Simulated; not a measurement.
Input:

Input:
```yaml
crystal:
  periodic: [false, false, false]
  atoms:
    - {symbol: C, position_ang: [-0.00000000, 0.00000000, -0.00000000]}
    - {symbol: H, position_ang: [0.62054657, 0.62688914, 0.63896175]}
    - {symbol: H, position_ang: [-0.64285838, -0.62489528, 0.61852983]}
    - {symbol: H, position_ang: [0.63693263, -0.63278043, -0.61664082]}
    - {symbol: H, position_ang: [-0.61462083, 0.63078657, -0.64085076]}
basis:
  gaussian:
    orbitals: def2-SVPD
magnetization: {spin_polarized: true, initial_magnetization: 2}
correlation: {method: ccsd_t, electrons: outside_noble_gas}
```

Task: Predict the final energy.

Result: -39.97679 Eh (CCSD(T)/def2-SVPD). The basis has 52 functions.

This state (charge 0, triplet) is run at the relaxed geometry of the species with charge 0 and multiplicity 1, and is a spin state other than that species' own.
